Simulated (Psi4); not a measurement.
# BHLYP/cc-pVDZ run of C3H5N (isocyanoethane)

What is the vertical ionisation energy of C3H5N (isocyanoethane) at BHLYP/cc-pVDZ? 

The results are computed with Psi4 1.11.

2 further runs of the same task are left out: 1 that didn't finish, 1 set aside as unsound or not needed.

## (1) The system as given

C3H5N has 9 atoms, charge 0, and is taken as a singlet. As SMILES, `[C-]#[N+]CC`. The coordinates come from a PBE0-D4/def2-TZVP relaxation.

Bond lengths: C1–N2 1.165 Å, N2–C3 1.417 Å, C3–C4 1.518 Å, C3–H5 1.093 Å, C3–H6 1.093 Å, C4–H7 1.091 Å, C4–H8 1.091 Å, C4–H9 1.091 Å. Some angles: C1–N2–C3 178.6°, N2–C3–C4 111.8°, N2–C3–H5 108.0°, N2–C3–H6 108.0°, C4–C3–H5 110.8°, C4–C3–H6 110.8°, C3–C4–H7 110.8°, C3–C4–H8 110.8°, C3–C4–H9 109.7°, H5–C3–H6 107.3°.

## (2) A single-point energy at BHLYP/cc-pVDZ

The input, c3h5n.xyz:

```xyz
9
C3H5N
C      1.232650     0.046730    -2.266050
N      0.858980     0.253530    -1.182610
C      0.382160     0.480090     0.131970
C     -0.724640    -0.489270     0.504440
H      1.227830     0.386240     0.818170
H      0.029280     1.513070     0.189220
H     -0.368360    -1.519080     0.457970
H     -1.572560    -0.386940    -0.173920
H     -1.065320    -0.284360     1.520790
```

The input, c3h5n.py:

```python
import psi4

psi4.set_memory(2200000000)
psi4.set_num_threads(1)
psi4.set_output_file('psi4.out', False)

with open('c3h5n.xyz') as f:
    atoms = ''.join(f.readlines()[2:])
m = psi4.geometry('0 1\n' + atoms + 'symmetry c1')

psi4.set_options({
    'basis': 'cc-pVDZ',
    'puream': True,
    'e_convergence': 1e-09,
    'd_convergence': 1e-08,
    'scf_type': 'pk',
    'dft_radial_points': 99,
    'dft_spherical_points': 590,
})

result, w = psi4.energy("bhhlyp", molecule=m, return_wfn=True)
psi4.oeprop(w, "MAYER_INDICES", "QUADRUPOLE", "DIPOLE", title="BHHLYP")
print(f'total energy {result:.8f} hartree = {result * 27.211386:.5f} eV')
for k, v in sorted(psi4.core.scalar_variables().items()):
    print(f'{k:45s} {v:18.10f}')
```

The run is started by

```sh
$ python c3h5n.py
```

psi4.out:

```text
Psi4 1.11 release

   => Loading Basis Set <=

    Name: CC-PVDZ
    Role: ORBITAL
    Keyword: BASIS

         ---------------------------------------------------------
                                   SCF
                              RKS Reference
                        1 Threads,   2098 MiB Core
         ---------------------------------------------------------

  ==> Geometry <==

    Molecular point group: c1
    Full point group: C1

    Geometry (in Angstrom), charge = 0, multiplicity = 1:

       Center              X                  Y                   Z               Mass
    ------------   -----------------  -----------------  -----------------  -----------------
         C            0.852076842909    -0.020626533286    -1.661393571614    12.000000000000
         N            0.478406842909     0.186173466714    -0.577953571614    14.003074004430
         C            0.001586842909     0.412733466714     0.736626428386    12.000000000000
         C           -1.105213157091    -0.556626533286     1.109096428386    12.000000000000
         H            0.847256842909     0.318883466714     1.422826428386     1.007825032230
         H           -0.351293157091     1.445713466714     0.793876428386     1.007825032230
         H           -0.748933157091    -1.586436533286     1.062626428386     1.007825032230
         H           -1.953133157091    -0.454296533286     0.430736428386     1.007825032230
         H           -1.445893157091    -0.351716533286     2.125446428386     1.007825032230

  Running in c1 symmetry.

  Rotational constants: A =      0.94292  B =      0.17174  C =      0.15359 [cm^-1]
  Rotational constants: A =  28268.01195  B =   5148.54726  C =   4604.57192 [MHz]
  Nuclear repulsion =  105.715644660212362

  Charge       = 0
  Multiplicity = 1
  Electrons    = 30
  Nalpha       = 15
  Nbeta        = 15

  ==> Algorithm <==

  SCF Algorithm Type is PK.
  DIIS enabled.
  MOM disabled.
  Fractional occupation disabled.
  Guess Type is SAD.
  Energy threshold   = 1.00e-09
  Density threshold  = 1.00e-08
  Integral threshold = 1.00e-12

  ==> Primary Basis <==

  Basis Set: CC-PVDZ
    Blend: CC-PVDZ
    Number of shells: 39
    Number of basis functions: 81
    Number of Cartesian functions: 85
    Spherical Harmonics?: true
    Max angular momentum: 2

  ==> DFT Potential <==

   => LibXC <=

    Version 7.1.2

   => Composite Functional: BHANDHLYP <=

    BHandHLYP Hyb-GGA Exchange-Correlation Functional

    Defined through Gaussian implementation.

    Deriv               =              1
    GGA                 =           TRUE
    Meta                =          FALSE

    Exchange Hybrid     =           TRUE
    MP2 Hybrid          =          FALSE

   => Exchange Functionals <=

    0.5000         Becke 88

   => Exact (HF) Exchange <=

    0.5000               HF

   => Correlation Functionals <=

    1.0000   Lee, Yang & Parr

   => LibXC Density Thresholds  <==

    XC_HYB_GGA_XC_BHANDHLYP:  1.00E-15

   => Molecular Quadrature <=

    Radial Scheme          =       TREUTLER
    Pruning Scheme         =           NONE
    Nuclear Scheme         =       TREUTLER

    Blocking Scheme        =         OCTREE
    BS radius alpha        =              1
    Pruning alpha          =              1
    Radial Points          =             99
    Spherical Points       =            590
    Total Points           =         495043
    Total Blocks           =           3525
    Max Points             =            256
    Max Functions          =             81
    Weights Tolerance      =       1.00E-15

  ==> Integral Setup <==

  Using in-core PK algorithm.
   Calculation information:
      Number of atoms:                   9
      Number of AO shells:              39
      Number of primitives:            113
      Number of atomic orbitals:        85
      Number of basis functions:        81

      Integral cutoff                 1.00e-12
      Number of threads:                 1

  Performing in-core PK
  Using 11032362 doubles for integral storage.
  We computed 303217 shell quartets total.
  Whereas there are 304590 unique shell quartets.

  ==> DiskJK: Disk-Based J/K Matrices <==

    J tasked:                  Yes
    K tasked:                  Yes
    wK tasked:                  No
    Memory [MiB]:              473
    Schwarz Cutoff:          1E-12

  Cached 100.0% of DFT collocation blocks in 1.074 [GiB].

  Minimum eigenvalue in the overlap matrix is 4.7665526870E-03.
  Reciprocal condition number of the overlap matrix is 8.5981670120E-04.
    Using symmetric orthogonalization.

  ==> Pre-Iterations <==

  SCF Guess: Superposition of Atomic Densities via on-the-fly atomic UHF (no occupation information).

   -------------------------
    Irrep   Nso     Nmo
   -------------------------
     A         81      81
   -------------------------
    Total      81      81
   -------------------------

  ==> Iterations <==

                        Total Energy        Delta E     RMS |[F,P]|

   @RKS iter SAD:  -171.17991253357593   -1.71180e+02   0.00000e+00
   @RKS iter   1:  -171.79616953870928   -6.16257e-01   6.21612e-03 ADIIS/DIIS
   @RKS iter   2:  -171.85189539958611   -5.57259e-02   4.98588e-03 ADIIS/DIIS
   @RKS iter   3:  -171.92905841937460   -7.71630e-02   1.33436e-03 ADIIS/DIIS
   @RKS iter   4:  -171.93410131437622   -5.04290e-03   3.23512e-04 ADIIS/DIIS
   @RKS iter   5:  -171.93440289844429   -3.01584e-04   7.96116e-05 DIIS
   @RKS iter   6:  -171.93442423652277   -2.13381e-05   1.03039e-05 DIIS
   @RKS iter   7:  -171.93442465359507   -4.17072e-07   3.28000e-06 DIIS
   @RKS iter   8:  -171.93442469070231   -3.71072e-08   8.39655e-07 DIIS
   @RKS iter   9:  -171.93442469337330   -2.67099e-09   2.01018e-07 DIIS
   @RKS iter  10:  -171.93442469357197   -1.98668e-10   3.87876e-08 DIIS
   @RKS iter  11:  -171.93442469358973   -1.77636e-11   1.14741e-08 DIIS
   @RKS iter  12:  -171.93442469359238   -2.64322e-12   2.19171e-09 DIIS
  Energy and wave function converged.

  ==> Post-Iterations <==

   Electrons on quadrature grid:
      Ntotal   =   29.9999974943 ; deviation = -2.506e-06

    Orbital Energies [Eh]
    ---------------------

    Doubly Occupied:

       1A    -14.836822     2A    -10.667737     3A    -10.623023
       4A    -10.609378     5A     -1.084337     6A     -0.913009
       7A     -0.781837     8A     -0.626688     9A     -0.569281
      10A     -0.515520    11A     -0.469655    12A     -0.460048
      13A     -0.390055    14A     -0.387280    15A     -0.364917

    Virtual:

      16A      0.075073    17A      0.087515    18A      0.106875
      19A      0.133485    20A      0.149211    21A      0.163365
      22A      0.192494    23A      0.234477    24A      0.263096
      25A      0.362260    26A      0.447651    27A      0.458920
      28A      0.472956    29A      0.491104    30A      0.541099
      31A      0.618927    32A      0.645699    33A      0.660048
      34A      0.675303    35A      0.690635    36A      0.719703
      37A      0.722160    38A      0.732686    39A      0.762446
      40A      0.918137    41A      0.918665    42A      0.961071
      43A      1.060438    44A      1.109231    45A      1.111616
      46A      1.222435    47A      1.231903    48A      1.268742
      49A      1.303117    50A      1.349339    51A      1.445002
      52A      1.481000    53A      1.503729    54A      1.544558
      55A      1.594070    56A      1.659335    57A      1.675158
      58A      1.710514    59A      1.731258    60A      1.741359
      61A      1.762247    62A      1.782911    63A      1.829620
      64A      1.897466    65A      1.976335    66A      2.005664
      67A      2.036380    68A      2.061545    69A      2.141159
      70A      2.198977    71A      2.264956    72A      2.293886
      73A      2.355023    74A      2.497553    75A      2.527658
      76A      2.562873    77A      2.645533    78A      2.675405
      79A      2.857792    80A      2.874929    81A      3.334926

    Final Occupation by Irrep:
              A
    DOCC [    15 ]
    NA   [    15 ]
    NB   [    15 ]

  @RKS Final Energy:  -171.93442469359238

   => Energetics <=

    Nuclear Repulsion Energy =            105.7156446602123623
    One-Electron Energy =                -439.3786211372213302
    Two-Electron Energy =                 174.6807340622053459
    DFT Exchange-Correlation Energy =     -12.9521822787887615
    Empirical Dispersion Energy =           0.0000000000000000
    VV10 Nonlocal Energy =                  0.0000000000000000
    Total Energy =                       -171.9344246935923763

Computation Completed

Properties will be evaluated at   0.000000,   0.000000,   0.000000 [a0]

Properties computed using the SCF density matrix

 Multipole Moments:

 ------------------------------------------------------------------------------------
     Multipole            Electronic (a.u.)      Nuclear  (a.u.)        Total (a.u.)
 ------------------------------------------------------------------------------------

 L = 1.  Multiply by 2.5417464519 to convert [e a0] to [Debye]
 Dipole X            :          2.8788300           -3.4250241           -0.5461941
 Dipole Y            :          0.7763865           -0.5891335            0.1872531
 Dipole Z            :         -4.0955782            5.4722932            1.3767150
 Magnitude           :                                                    1.4928952

 ------------------------------------------------------------------------------------

	total time  =         20 seconds =       0.33 minutes

Properties will be evaluated at   0.000000,   0.000000,   0.000000 [a0]

Properties computed using the BHHLYP density matrix

 Multipole Moments:

 ------------------------------------------------------------------------------------
     Multipole            Electronic (a.u.)      Nuclear  (a.u.)        Total (a.u.)
 ------------------------------------------------------------------------------------

 L = 1.  Multiply by 2.5417464519 to convert [e a0] to [Debye]
 Dipole X            :          2.8788300           -3.4250241           -0.5461941
 Dipole Y            :          0.7763865           -0.5891335            0.1872531
 Dipole Z            :         -4.0955782            5.4722932            1.3767150
 Magnitude           :                                                    1.4928952

 L = 2.  Multiply by 1.3450342976 to convert [e a0^2] to [Debye ang]
 Quadrupole XX       :        -92.2644869           73.5453707          -18.7191162
 Quadrupole XY       :        -23.3560653           23.4239632            0.0678980
 Quadrupole XZ       :         78.9818555          -76.9945754            1.9872802
 Quadrupole YY       :        -46.8616985           29.1574356          -17.7042630
 Quadrupole YZ       :         12.2737864          -12.3384209           -0.0646345
 Quadrupole ZZ       :       -157.4268427          135.7817779          -21.6450648
 Traceless XX        :          6.5865225           -5.9494907            0.6370318
 Traceless YY        :         51.9893109          -50.3374258            1.6518850
 Traceless ZZ        :        -58.5758333           56.2869165           -2.2889168

 ------------------------------------------------------------------------------------

  Mayer Bond Indices:

  Irrep: 1 Size: 9 x 9

                 1                   2                   3                   4                   5

    1     0.00000000000000     2.56588758854546     0.03723918274641     0.01598895709244     0.01925764119962
    2     2.56588758854546     0.00000000000000     0.95923713367684    -0.00973192241791     0.00178891256874
    3     0.03723918274641     0.95923713367684     0.00000000000000     1.08626284358653     0.94591742845417
    4     0.01598895709244    -0.00973192241791     1.08626284358653     0.00000000000000     0.00187411670608
    5     0.01925764119962     0.00178891256874     0.94591742845417     0.00187411670608     0.00000000000000
    6     0.01926074800836     0.00178578938344     0.94591708064544     0.00187442829457    -0.00996333572562
    7     0.00251399767116     0.00210378454029     0.00742874962455     0.97216992585785    -0.00199554533248
    8     0.00251435836124     0.00210374082245     0.00742864335657     0.97217009013434     0.00921876269029
    9     0.00485257325764     0.00555956483056     0.01108722835990     0.96805436380295    -0.00086229551881

                 6                   7                   8                   9

    1     0.01926074800836     0.00251399767116     0.00251435836124     0.00485257325764
    2     0.00178578938344     0.00210378454029     0.00210374082245     0.00555956483056
    3     0.94591708064544     0.00742874962455     0.00742864335657     0.01108722835990
    4     0.00187442829457     0.97216992585785     0.97217009013434     0.96805436380295
    5    -0.00996333572562    -0.00199554533248     0.00921876269029    -0.00086229551881
    6     0.00000000000000     0.00921867616903    -0.00199550565844    -0.00086214352753
    7     0.00921867616903     0.00000000000000    -0.00650187889048    -0.00467413166020
    8    -0.00199550565844    -0.00650187889048     0.00000000000000    -0.00467427900279
    9    -0.00086214352753    -0.00467413166020    -0.00467427900279     0.00000000000000

  Atomic Valences:

 #  #
 Irrep: 1
      1:    2.667515046882321
      2:    3.528734591949868
      3:    4.000518290450412
      4:    4.008662803056843
      5:    0.965235685041985
      6:    0.965235737589240
      7:    0.980263577979721
      8:    0.980263931813172
      9:    0.978480880541724
```

The script printed:

```text
total energy -171.93442469 hartree = -4678.57400 eV
CURRENT ENERGY                                   -171.9344246936
CURRENT REFERENCE ENERGY                         -171.9344246936
DD SOLVATION ENERGY                                 0.0000000000
DFT FUNCTIONAL TOTAL ENERGY                      -171.9344246936
DFT TOTAL ENERGY                                 -171.9344246936
DFT VV10 ENERGY                                     0.0000000000
DFT XC ENERGY                                     -12.9521822788
GRID ELECTRONS ALPHA                               14.9999987472
GRID ELECTRONS BETA                                14.9999987472
GRID ELECTRONS TOTAL                               29.9999974943
NUCLEAR REPULSION ENERGY                          105.7156446602
ONE-ELECTRON ENERGY                              -439.3786211372
PCM POLARIZATION ENERGY                             0.0000000000
PE ENERGY                                           0.0000000000
SCF ITERATION ENERGY                             -171.9344246936
SCF ITERATIONS                                     12.0000000000
SCF TOTAL ENERGY                                 -171.9344246936
TWO-ELECTRON ENERGY                               174.6807340622
XC GRID RADIAL POINTS                              99.0000000000
XC GRID SPHERICAL POINTS                          590.0000000000
XC GRID TOTAL POINTS                           495043.0000000000
```

It took 22 s on 1 thread of AMD EPYC 7R43 (Zen 3), shared host; peak memory 1.4 GiB.

(Continued in part 2 of 2.)
